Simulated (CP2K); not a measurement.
# C2H6O2 (ethylene glycol): levels of theory compared

We compute a comparison of 4 runs (HF/STO-3G, HF/3-21G, PM3, PM6) of C2H6O2 (ethylene glycol). 

The results are computed with CP2K 2026.2.

7 further runs of the same task are left out: 3 that didn't finish, 4 set aside as unsound or not needed.

### 1 The system as given

C2H6O2 has 10 atoms, charge 0, and is taken as a singlet. As SMILES, `OCCO`. The C2–H7 distance was set to 1.432 Å, away from the relaxed value.

Bond lengths: O1–C2 1.411 Å, C2–C3 1.514 Å, C3–O4 1.410 Å, O1–H5 0.959 Å, C2–H6 1.098 Å, C3–H8 1.098 Å, C3–H9 1.092 Å, O4–H10 0.960 Å. Some angles: O1–C2–C3 107.6°, C2–C3–O4 111.8°, O1–C2–H6 112.0°, C3–C2–H6 109.0°, C2–O1–H5 108.9°, C2–C3–H8 109.3°, C2–C3–H9 109.4°, O4–C3–H8 112.0°, O4–C3–H9 106.6°, C3–O4–H10 108.5°. A long bond or contact: C2–H7 1.432 Å.

### 2 A single-point energy at HF/STO-3G (run 1)

gas.inp

```
&global
    project gas
    run_type ENERGY
    print_level MEDIUM
&end global

&force_eval
    method QS
    &dft
        basis_set_file_name ./sto_3g.basis
        potential_file_name POTENTIAL
        &qs
            method GAPW
            eps_default 1.0E-10
        &end qs
        &mgrid
            cutoff 280
            rel_cutoff 50
            ngrids 4
        &end mgrid
        &poisson
            periodic NONE
            poisson_solver MULTIPOLE
        &end poisson
        ! SCF settings
        &scf
            scf_guess ATOMIC
            eps_scf 1.0E-07
            max_scf 100
            added_mos 5
            &diagonalization
                algorithm STANDARD
            &end diagonalization
            &mixing
                method DIRECT_P_MIXING
                alpha 0.4
            &end mixing
        &end scf
        &xc
            &xc_functional NONE
            &end xc_functional
            &hf
                fraction 1
                &screening
                    eps_schwarz 1.0E-10
                &end screening
                &memory
                    max_memory 1050
                &end memory
            &end hf
        &end xc
        ! extra output
        &print
            &moments
                periodic F
                reference COM
                max_moment 1
            &end moments
            &mo ON
                energies T
                occupation_numbers T
                ndigits 6
                &each
                    qs_scf 0
                &end each
                add_last NUMERIC
            &end mo
            &lowdin ON
            &end lowdin
            &hirshfeld OFF
            &end hirshfeld
        &end print
    &end dft
    &subsys
        &cell
            abc 11.4 10 10.2
            periodic NONE
        &end cell
        &coord
            O     -1.843291     0.047061     0.077916
            C     -0.492091     0.449061     0.029616
            C      0.314009    -0.556339     0.824516
            O      1.686109    -0.232339     0.839416
            H     -2.379991     0.710561    -0.359584
            H     -0.344291     1.447061     0.462216
            H     -0.009800     0.482600    -1.318200
            H      0.132709    -1.563339     0.427216
            H     -0.020191    -0.548639     1.863916
            H      2.038409    -0.356539    -0.045184
        &end coord
        &topology
            &center_coordinates
            &end center_coordinates
        &end topology
        &kind O
            basis_set STO-3G
            potential ALL
            lebedev_grid 194
            radial_grid 100
        &end kind
        &kind C
            basis_set STO-3G
            potential ALL
            lebedev_grid 194
            radial_grid 100
        &end kind
        &kind H
            basis_set STO-3G
            potential ALL
            lebedev_grid 194
            radial_grid 100
        &end kind
    &end subsys
&end force_eval
```

The run is started by

```
$ OMP_NUM_THREADS=1 cp2k.psmp -i gas.inp -o gas.out
```

The program printed:

```text
CP2K| version string:                                       CP2K version 2026.2
[...]
 GLOBAL| Method name                                                        CP2K
[...]
 GLOBAL| Run type                                                         ENERGY
[...]
 DFT| Spin restricted Kohn-Sham (RKS) calculation                            RKS
 DFT| Multiplicity                                                             1
[...]
 DFT| Charge                                                                   0
[...]
 QS| Method:                                                                GAPW
[...]
 QS| Density cutoff [a.u.]:                                                140.0
[...]
 QS| Relative density cutoff [a.u.]:                                        25.0
[...]
                             - Atoms:                                         10
[...]
                             - Spherical basis functions:                     26
[...]
 Number of electrons:                                                         34
[...]
     1 P_Mix/Diag. 0.40E+00    0.6     1.16913847      -225.0952217506 -2.25E+02
[...]
    16 DIIS/Diag.  0.71E-07    0.3     0.00000004      -225.8968625626 -6.54E-13
  *** SCF run converged in    16 steps ***
[...]
  Overlap energy of the core charge distribution:               0.00000248353098
  Self energy of the core charge distribution:               -212.50857744705584
  Core Hamiltonian energy:                                    -21.92962529189457
  Hartree energy:                                              67.02993293721666
  Exchange-correlation energy:                                  0.00000000000000
  Hartree-Fock Exchange energy:                               -29.18780519929125
[...]
 ENERGY| Total FORCE_EVAL ( QS ) energy [hartree]           -225.896862562638546
[...]
```

It took 6 s on 1 thread of Arm Neoverse V1, shared host; peak memory 0.6 GiB.

### 3 The energy at HF/3-21G (run 2)

molecule.xyz

```xyz
10

O     -1.843291     0.047061     0.077916
C     -0.492091     0.449061     0.029616
C      0.314009    -0.556339     0.824516
O      1.686109    -0.232339     0.839416
H     -2.379991     0.710561    -0.359584
H     -0.344291     1.447061     0.462216
H     -0.009800     0.482600    -1.318200
H      0.132709    -1.563339     0.427216
H     -0.020191    -0.548639     1.863916
H      2.038409    -0.356539    -0.045184
```

mol.inp

```
&GLOBAL
 PROJECT mol
 RUN_TYPE ENERGY
 PRINT_LEVEL MEDIUM
&END GLOBAL

&FORCE_EVAL
 METHOD Quickstep
 &DFT
  BASIS_SET_FILE_NAME ./3_21g.basis
  POTENTIAL_FILE_NAME POTENTIAL
  ! Quickstep
  &QS
   METHOD GAPW
   EPS_DEFAULT 1.0E-10
  &END QS
  &MGRID
   CUTOFF 280
   REL_CUTOFF 50
   NGRIDS 4
  &END MGRID
  ! isolated system
  &POISSON
   PERIODIC NONE
   POISSON_SOLVER MULTIPOLE
  &END POISSON
  &SCF
   SCF_GUESS ATOMIC
   EPS_SCF 1.0E-07
   MAX_SCF 80
   ADDED_MOS 5
   &DIAGONALIZATION
    ALGORITHM STANDARD
   &END DIAGONALIZATION
   &MIXING
    METHOD DIRECT_P_MIXING
    ALPHA 0.4
   &END MIXING
  &END SCF
  &XC
   &XC_FUNCTIONAL NONE
   &END XC_FUNCTIONAL
   ! exact exchange
   &HF
    FRACTION 1
    &SCREENING
     EPS_SCHWARZ 1.0E-10
    &END SCREENING
    &MEMORY
     MAX_MEMORY 1050
    &END MEMORY
   &END HF
  &END XC
  &PRINT
   &MOMENTS
    PERIODIC F
    REFERENCE COM
    MAX_MOMENT 1
   &END MOMENTS
   &MO ON
    ENERGIES T
    OCCUPATION_NUMBERS T
    NDIGITS 6
    &EACH
     QS_SCF 0
    &END EACH
    ADD_LAST NUMERIC
   &END MO
   &LOWDIN ON
   &END LOWDIN
   &HIRSHFELD OFF
   &END HIRSHFELD
  &END PRINT
 &END DFT
 &SUBSYS
  &CELL
   ABC 11.4 10 10.2
   PERIODIC NONE
  &END CELL
  &TOPOLOGY
   COORD_FILE_NAME molecule.xyz
   COORD_FILE_FORMAT XYZ
   &CENTER_COORDINATES
   &END CENTER_COORDINATES
  &END TOPOLOGY
  &KIND O
   BASIS_SET 3-21G
   POTENTIAL ALL
   LEBEDEV_GRID 194
   RADIAL_GRID 100
  &END KIND
  &KIND C
   BASIS_SET 3-21G
   POTENTIAL ALL
   LEBEDEV_GRID 194
   RADIAL_GRID 100
  &END KIND
  &KIND H
   BASIS_SET 3-21G
   POTENTIAL ALL
   LEBEDEV_GRID 194
   RADIAL_GRID 100
  &END KIND
 &END SUBSYS
&END FORCE_EVAL
```

The run is started by

```
$ OMP_NUM_THREADS=1 cp2k.psmp -i mol.inp > mol.out 2>&1
```

The program printed:

```text
CP2K| version string:                                       CP2K version 2026.2
[...]
 GLOBAL| Method name                                                        CP2K
[...]
 GLOBAL| Run type                                                         ENERGY
[...]
 DFT| Spin restricted Kohn-Sham (RKS) calculation                            RKS
 DFT| Multiplicity                                                             1
[...]
 DFT| Charge                                                                   0
[...]
 QS| Method:                                                                GAPW
[...]
 QS| Density cutoff [a.u.]:                                                140.0
[...]
 QS| Relative density cutoff [a.u.]:                                        25.0
[...]
                             - Atoms:                                         10
[...]
                             - Spherical basis functions:                     48
[...]
 Number of electrons:                                                         34
[...]
     1 P_Mix/Diag. 0.40E+00    0.7     0.51917726      -228.4984161998 -2.28E+02
[...]
    16 DIIS/Diag.  0.12E-06    0.3     0.00000003      -227.6104768155  2.84E-14
  *** SCF run converged in    16 steps ***
[...]
  Overlap energy of the core charge distribution:               0.00000248353098
  Self energy of the core charge distribution:               -212.50857744705584
  Core Hamiltonian energy:                                    -23.68286029506339
  Hartree energy:                                              67.88250710801798
  Exchange-correlation energy:                                  0.00000000000000
  Hartree-Fock Exchange energy:                               -28.84949444216605
[...]
 ENERGY| Total FORCE_EVAL ( QS ) energy [hartree]           -227.610476815501670
[...]
```

Wall time 6.3 s (1 thread of Arm Neoverse V1, shared host); peak memory 0.6 GiB.

Run 3 isn't shown in full; the table further down has it.

### 4 The energy at PM6 (run 4)

molecule.inp

```
&GLOBAL
  PROJECT_NAME molecule
  RUN_TYPE ENERGY
  PRINT_LEVEL MEDIUM
&END GLOBAL

&FORCE_EVAL
  METHOD QS
  &DFT
    &QS
      METHOD PM6
      EPS_DEFAULT 1.0E-10
      &SE
        &COULOMB
          CUTOFF [angstrom] 50
          RC_RANGE [angstrom] 0
        &END COULOMB
        &EXCHANGE
          CUTOFF [angstrom] 50
          RC_RANGE [angstrom] 0
        &END EXCHANGE
      &END SE
    &END QS
    &POISSON
      PERIODIC NONE
      POISSON_SOLVER ANALYTIC
    &END POISSON
    ! SCF settings
    &SCF
      SCF_GUESS ATOMIC
      EPS_SCF 1.0E-06
      MAX_SCF 40
      &OT
        MINIMIZER CG
        PRECONDITIONER FULL_ALL
      &END OT
      &OUTER_SCF
        EPS_SCF 1.0E-06
        MAX_SCF 5
      &END OUTER_SCF
    &END SCF
    &PRINT
      &MOMENTS
        PERIODIC F
        REFERENCE COM
        MAX_MOMENT 1
      &END MOMENTS
      &MO_CUBES
        NLUMO 5
        NHOMO -1
        WRITE_CUBE F
      &END MO_CUBES
      &HIRSHFELD OFF
      &END HIRSHFELD
    &END PRINT
  &END DFT
  ! structure
  &SUBSYS
    ! box in angstrom
    &CELL
      ABC 12.4 11 11.2
      PERIODIC NONE
    &END CELL
    &COORD
      SCALED T
      O    0.36512097   0.50956364   0.48259446
      C    0.47408871   0.54610909   0.47828196
      C    0.53909677   0.45470909   0.54925518
      O    0.64975000   0.48416364   0.55058554
      H    0.32183871   0.56988182   0.44353196
      H    0.48600806   0.63683636   0.51690696
      H    0.51298315   0.54915809   0.35794125
      H    0.52447581   0.36316364   0.51378196
      H    0.51214516   0.45540909   0.64205875
      H    0.67816129   0.47287273   0.47160339
    &END COORD
  &END SUBSYS
&END FORCE_EVAL
```

The run is started by

```
$ OMP_NUM_THREADS=1 cp2k.psmp -i molecule.inp -o molecule.out
```

The program printed:

```text
CP2K| version string:                                       CP2K version 2026.2
[...]
 GLOBAL| Method name                                                        CP2K
[...]
 GLOBAL| Run type                                                         ENERGY
[...]
                             - Atoms:                                         10
[...]
                             - Spherical basis functions:                     22
[...]
 Number of electrons:                                                         26
[...]
     1 OT CG       0.15E+00    0.0     0.44874470       -27.8388470320 -2.78E+01
[...]
     6 OT CG       0.39E+00    0.0     0.00000071       -33.3939366438 -6.93E-10
  *** SCF run converged in     6 steps ***
  Core-core repulsion energy [eV]:                           1771.18417733430624
  Core Hamiltonian energy [eV]:                             -1509.93148138787478
  Two-electron integral energy [eV]:                        -2339.89584888495392
  Electronic energy [eV]:                                   -2679.87940583035197
  Total energy [eV]:                                         -908.69522849604550
  Atomic reference energy [eV]:                               905.68190961264224
  Heat of formation [kcal/mol]:                               -69.48878974906894
[...]
 SE_DIPOLE| Moment [Debye]          0.29132272      -0.91007685       2.23125377
 SE_DIPOLE| Derivative [a.u.]       0.00000000       0.00000000       0.00000000
 *** WARNING in qs_scf_post_se.F:140 :: Printing of MO cube files not ***
 *** implemented for Semi-Empirical method.                           ***
 ENERGY| Total FORCE_EVAL ( QS ) energy [hartree]            -33.393936643803031
[...]
```

Run time: 0.7 s. Hardware: 1 thread of Arm Neoverse V1, shared host.

### 5 Overview of the runs

| run | level | iteration cap | scheme | energy (Eh) | dipole moment (D) | HOMO energy (eV) | LUMO energy (eV) | wall time |
| --- | --- | --- | --- | --- | --- | --- | --- | --- |
| 1 | HF/STO-3G | 100 | GAPW | -225.896863 | 1.79 | -9.24 | 11.43 | 6 s |
| 2 | HF/3-21G | 80 | GAPW | -227.610477 | 2.26 | -11.25 | 5.78 | 6.3 s |
| 3 | PM3 | 100 | – | -33.676488 | 1.85 | -10.78 | 1.97 | 0.26 s |
| 4 | PM6 | 40 | – | -33.393937 | 2.43 | – | – | 0.7 s |

### 6 Summary of results

| quantity | value |
| --- | --- |
| run 4: total energy | -33.39394 Eh |
| run 4: dipole moment | 2.43 D |
| run 4: heat of formation | -69.5 kcal/mol |

**Reading.** The dipole moment (its size) runs from 1.79 D (HF/STO-3G) to 2.43 D (PM6). The two ends differ in method and basis and Hamiltonian. Over runs 1, 2, 3 the HOMO–LUMO gap runs from 12.75 eV (PM3) to 20.67 eV (HF/STO-3G). In run 1 the basis is minimal, so the values are rough. Force-field and semi-empirical energies have zeros of their own, so their totals don't compare. All runs together took 13 s, the longest 6.3 s.
